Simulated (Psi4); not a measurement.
**BPH6 (SMILES [BH3-][PH3+]): levels of theory compared**

Wanted: a comparison of 4 runs (SVWN5/def2-SVPD, revPBE/def2-SVPD, wB97M-V/def2-SVPD, wB97X/def2-SVPD) of BPH6. 

The calculation is run with Psi4 1.11.

1 further run of the same task is left out (it didn't finish).

## Step 1: The structure to begin with

BPH6: 8 atoms, total charge 0, spin state singlet. As SMILES, `[BH3-][PH3+]`. The B1–H5 distance was set to 1.572 Å, away from the relaxed value.

Bond lengths: B1–P2 1.910 Å, B1–H3 1.209 Å, B1–H4 1.209 Å, P2–H6 1.408 Å, P2–H7 1.409 Å, P2–H8 1.408 Å. Angles: B1–P2–H6 118.0°, B1–P2–H7 118.1°, B1–P2–H8 118.0°, P2–B1–H3 103.8°, P2–B1–H4 103.8°, H6–P2–H7 99.7°, H6–P2–H8 99.7°, H7–P2–H8 99.7°, H3–B1–H4 114.5°.

## Step 2: Energy and forces at SVWN5/def2-SVPD (run 1)

Input file bh6p.xyz:

```xyz
8
BH6P
B     -0.706277    -0.080894    -0.795232
P      0.283723    -0.489694     0.786468
H     -1.843577     0.035006    -0.401332
H     -0.517977    -1.038294    -1.509232
H     -0.055500     1.254200    -1.309900
H      0.268623     0.447606     1.837568
H      1.672923    -0.688394     0.665868
H     -0.060977    -1.653294     1.501368
```

Input file bh6p.py:

```python
import psi4

psi4.set_memory('1600 MB')
psi4.set_num_threads(1)
psi4.core.set_output_file('output.dat', False)

with open('bh6p.xyz') as f:
    atoms = ''.join(f.readlines()[2:])
molecule = psi4.geometry('0 1\n' + atoms + 'symmetry c1\nno_reorient\nno_com')

psi4.set_options({
    'basis': 'def2-SVPD',
    'puream': True,
    'e_convergence': 1e-09,
    'd_convergence': 1e-08,
    'scf_type': 'pk',
    'dft_radial_points': 99,
    'dft_spherical_points': 590,
})

E, wfn = psi4.gradient('scf', dft_functional={"name": "SVWN5", "x_functionals": {"LDA_X": {}}, "c_functionals": {"LDA_C_VWN": {}}}, return_wfn=True)
print('gradient / Eh bohr^-1')
print(E.np.round(6))
print(f'energy = {wfn.energy():.10f} Eh')
```

The run is started by

```bash
$ python bh6p.py
```

output.dat:

```text
[...]
  Running in c1 symmetry.
[...]
  Nuclear repulsion =   58.646858938689455
[...]
  Multiplicity = 1
[...]
  Nalpha       = 13
  Nbeta        = 13
[...]
    Number of basis functions: 92
[...]
   @RKS iter   1:  -367.73061875306274   -2.04071e-02   6.69994e-03 DIIS/ADIIS
[...]
   @RKS iter  11:  -368.01811169828238   -1.68825e-11   6.39890e-09 DIIS
[...]
  @RKS Final Energy:  -368.01811169828238
   => Energetics <=
    Nuclear Repulsion Energy =             58.6468589386894550
    One-Electron Energy =                -623.9715871479504585
    Two-Electron Energy =                 225.0540390075293260
    DFT Exchange-Correlation Energy =     -27.7474224965506977
    Empirical Dispersion Energy =           0.0000000000000000
    VV10 Nonlocal Energy =                  0.0000000000000000
    Total Energy =                       -368.0181116982823823
[...]
  -Total Gradient:
     Atom            X                  Y                   Z
    ------   -----------------  -----------------  -----------------
       1       -0.028943017663    -0.048657599799     0.012468756212
       2        0.006353005475    -0.008503967364     0.015921659402
       3        0.005949481189    -0.003601720163    -0.000735771007
       4       -0.002113959997     0.002941072664     0.006002655114
       5        0.024912379542     0.053528088305    -0.022050306414
       6        0.000111192761    -0.005741124378    -0.007074342117
       7       -0.008909647877     0.001586871773     0.000496504420
       8        0.002640502657     0.008447958146    -0.005028826554
[...]
```

On the terminal:

```text
gradient / Eh bohr^-1
[[-0.028943 -0.048658  0.012469]
 [ 0.006353 -0.008504  0.015922]
 [ 0.005949 -0.003602 -0.000736]
 [-0.002114  0.002941  0.006003]
 [ 0.024912  0.053528 -0.02205 ]
 [ 0.000111 -0.005741 -0.007074]
 [-0.00891   0.001587  0.000497]
 [ 0.002641  0.008448 -0.005029]]
energy = -368.0181116983 Eh
```

It took 19 s on 1 thread of Intel Xeon Platinum 8259CL at 2.50GHz (Skylake/Cascade Lake), shared host; peak memory 0.65 GiB.

## Step 3: Energy and gradient at revPBE/def2-SVPD (run 2)

Input file bh6p.in:

```
memory 1.6 GB

molecule molecule1 {
  B     -1.33467010    -0.15286751    -1.50277069
  P      0.53615877    -0.92538754     1.48620913
  H     -3.48385562     0.06615175    -0.75840757
  H     -0.97883467    -1.96209130    -2.85203514
  H     -0.10487980     2.37009451    -2.47535225
  H      0.50762390     0.84585275     3.47250026
  H      3.16136630    -1.30087613     1.25830816
  H     -0.11522983    -3.12427286     2.83717433
  units au
  symmetry c1
}

set globals {
  puream               true
  e_convergence        1e-09
  d_convergence        1e-08
  scf_type             pk
  dft_radial_points    99
  dft_spherical_points 590
}

e_tot, wfn = gradient("revpbe/def2-SVPD", return_wfn=True)
oeprop(wfn, "MAYER_INDICES", "QUADRUPOLE", "MULLIKEN_CHARGES", title="REVPBE")
print_variables()
```

The run is started by

```bash
$ psi4 -i bh6p.in -o bh6p.out -n 1
```

bh6p.out:

```text
[...]
  Running in c1 symmetry.
[...]
  Nuclear repulsion =   58.646858912479637
[...]
  Multiplicity = 1
[...]
  Nalpha       = 13
  Nbeta        = 13
[...]
    Number of basis functions: 92
[...]
   @RKS iter   1:  -369.32773763718302   -1.24241e-01   5.91708e-03 ADIIS/DIIS
[...]
   @RKS iter  11:  -369.55831716812338   -1.34719e-11   3.48662e-09 DIIS
[...]
  @RKS Final Energy:  -369.55831716812338
   => Energetics <=
    Nuclear Repulsion Energy =             58.6468589124796367
    One-Electron Energy =                -623.9833306814074376
    Two-Electron Energy =                 225.1222749142798989
    DFT Exchange-Correlation Energy =     -29.3441203134754431
    Empirical Dispersion Energy =           0.0000000000000000
    VV10 Nonlocal Energy =                  0.0000000000000000
    Total Energy =                       -369.5583171681233807
[...]
  -Total Gradient:
     Atom            X                  Y                   Z
    ------   -----------------  -----------------  -----------------
       1       -0.023011057426    -0.048757512281     0.019669792168
       2       -0.000106442416    -0.006305887833     0.006054965956
       3        0.006159802639    -0.003993886967    -0.000264290092
       4       -0.002017924645     0.002640111903     0.006568350193
       5        0.024444347352     0.052259432609    -0.021380810893
       6        0.000214988075    -0.005429656021    -0.006590229160
       7       -0.008336420695     0.001518306831     0.000589183845
       8        0.002652605717     0.008068866204    -0.004646866628
[...]
```

It took 38 s on 1 thread of Intel Xeon Platinum 8259CL at 2.50GHz (Skylake/Cascade Lake), shared host; peak memory 0.92 GiB.

## Step 4: A single-point energy at wB97M-V/def2-SVPD (run 3)

Input file run.py:

```python
import psi4

psi4.set_memory(1600000000)
psi4.set_num_threads(1)
psi4.set_output_file('run.log', False)

geom = psi4.geometry("""
0 1
B     -0.706277    -0.080894    -0.795232
P      0.283723    -0.489694     0.786468
H     -1.843577     0.035006    -0.401332
H     -0.517977    -1.038294    -1.509232
H     -0.055500     1.254200    -1.309900
H      0.268623     0.447606     1.837568
H      1.672923    -0.688394     0.665868
H     -0.060977    -1.653294     1.501368
symmetry c1
no_reorient
no_com
""")

psi4.set_options({
    'basis': 'def2-SVPD',
    'reference': 'rks',
    'puream': True,
    'e_convergence': 1e-09,
    'd_convergence': 1e-08,
    'scf_type': 'pk',
    'dft_radial_points': 99,
    'dft_spherical_points': 590,
})

e = psi4.energy('wb97m-v', molecule=geom)
print(f'total energy {e:.8f} hartree = {e * 27.211386:.5f} eV')
```

The run is started by

```bash
$ python run.py
```

run.log:

```text
[...]
  Running in c1 symmetry.
[...]
  Nuclear repulsion =   58.646858938689455
[...]
  Multiplicity = 1
[...]
  Nalpha       = 13
  Nbeta        = 13
[...]
    Number of basis functions: 92
[...]
   @RKS iter   1:  -369.46238729451449   -3.74239e-01   3.72369e-03 ADIIS/DIIS
[...]
   @RKS iter  10:  -369.55903279175749   -8.64020e-12   5.61833e-09 DIIS
[...]
  @RKS Final Energy:  -369.55903279175749
   => Energetics <=
    Nuclear Repulsion Energy =             58.6468589386894550
    One-Electron Energy =                -623.8059739170412286
    Two-Electron Energy =                 217.2286939834277177
    DFT Exchange-Correlation Energy =     -21.7343242048252421
    Empirical Dispersion Energy =           0.0000000000000000
    VV10 Nonlocal Energy =                  0.1057124079918048
    Total Energy =                       -369.5590327917574882
[...]
 Multipole Moments:
 ------------------------------------------------------------------------------------
     Multipole            Electronic (a.u.)      Nuclear  (a.u.)        Total (a.u.)
 ------------------------------------------------------------------------------------
 L = 1.  Multiply by 2.5417464519 to convert [e a0] to [Debye]
 Dipole X            :          0.3953507            0.3552213            0.7505720
 Dipole Y            :         17.1838494          -17.7502920           -0.5664426
 Dipole Z            :        -14.8137124           16.2614713            1.4477588
 Magnitude           :                                                    1.7263317
[...]
```

The script printed:

```text
total energy -369.55903279 hartree = -10056.21349 eV
```

Run time: 4 min. Hardware: 1 thread of Intel Xeon Platinum 8259CL at 2.50GHz (Skylake/Cascade Lake), shared host; peak memory 1 GiB.

## Step 5: A single-point energy at wB97X/def2-SVPD (run 4)

Input file input.in:

```
memory 1.6 GB

molecule molecule1 {
  0 1
  B     -0.706277    -0.080894    -0.795232
  P      0.283723    -0.489694     0.786468
  H     -1.843577     0.035006    -0.401332
  H     -0.517977    -1.038294    -1.509232
  H     -0.055500     1.254200    -1.309900
  H      0.268623     0.447606     1.837568
  H      1.672923    -0.688394     0.665868
  H     -0.060977    -1.653294     1.501368
  units angstrom
  symmetry c1
  no_reorient
  no_com
}

set {
  puream true
  e_convergence 1e-09
  d_convergence 1e-08
  scf_type pk
  dft_radial_points 99
  dft_spherical_points 590
}

E, wfn = energy('wb97x/def2-SVPD', return_wfn=True)
```

The run is started by

```bash
$ psi4 input.in input.out -n 1
```

input.out:

```text
[...]
  Running in c1 symmetry.
[...]
  Nuclear repulsion =   58.646858938689455
[...]
  Multiplicity = 1
[...]
  Nalpha       = 13
  Nbeta        = 13
[...]
    Number of basis functions: 92
[...]
   @RKS iter   1:  -369.52938126058808   -4.13011e-01   3.47681e-03 ADIIS/DIIS
[...]
   @RKS iter  10:  -369.61605954621638   -8.41283e-12   6.17706e-09 DIIS
[...]
  @RKS Final Energy:  -369.61605954621638
   => Energetics <=
    Nuclear Repulsion Energy =             58.6468589386894550
    One-Electron Energy =                -623.9052102462743505
    Two-Electron Energy =                 217.1379406745988092
    DFT Exchange-Correlation Energy =     -21.4956489132302409
    Empirical Dispersion Energy =           0.0000000000000000
    VV10 Nonlocal Energy =                  0.0000000000000000
    Total Energy =                       -369.6160595462163769
[...]
 Multipole Moments:
 ------------------------------------------------------------------------------------
     Multipole            Electronic (a.u.)      Nuclear  (a.u.)        Total (a.u.)
 ------------------------------------------------------------------------------------
 L = 1.  Multiply by 2.5417464519 to convert [e a0] to [Debye]
 Dipole X            :          0.4193687            0.3552213            0.7745899
 Dipole Y            :         17.1699385          -17.7502920           -0.5803535
 Dipole Z            :        -14.7714650           16.2614713            1.4900062
 Magnitude           :                                                    1.7767719
[...]
```

Run time: 27 s. Hardware: 1 thread of Intel Xeon Platinum 8259CL at 2.50GHz (Skylake/Cascade Lake), shared host; peak memory 1 GiB.

## Step 6: All runs side by side

| run | level | task | energy (Eh) | dipole moment (D) | HOMO energy (eV) | LUMO energy (eV) | wall time |
| --- | --- | --- | --- | --- | --- | --- | --- |
| 1 | SVWN5/def2-SVPD | gradient | -368.018112 | 4.13 | -6.63 | -0.80 | 19 s |
| 2 | revPBE/def2-SVPD | gradient | -369.558317 | 4.14 | -6.56 | -0.67 | 38 s |
| 3 | wB97M-V/def2-SVPD | energy | -369.559033 | 4.39 | -9.89 | 1.25 | 4 min |
| 4 | wB97X/def2-SVPD | energy | -369.616060 | 4.52 | -10.09 | 1.92 | 27 s |

## Step 7: Outcome

```
            quantity          value
 run 4: total energy  -369.61606 Eh
run 4: dipole moment         4.52 D
  run 4: HOMO energy      -10.09 eV
  run 4: LUMO energy        1.92 eV
run 4: HOMO–LUMO gap       12.01 eV
```

What this shows: The dipole moment (its size) runs from 4.13 D (SVWN5/def2-SVPD) to 4.52 D (wB97X/def2-SVPD). The HOMO–LUMO gap runs from 5.82 eV (SVWN5/def2-SVPD) to 12.01 eV (wB97X/def2-SVPD). Totals of different functionals can't be ranked against each other. All runs together took 5.4 min, the longest 4 min.
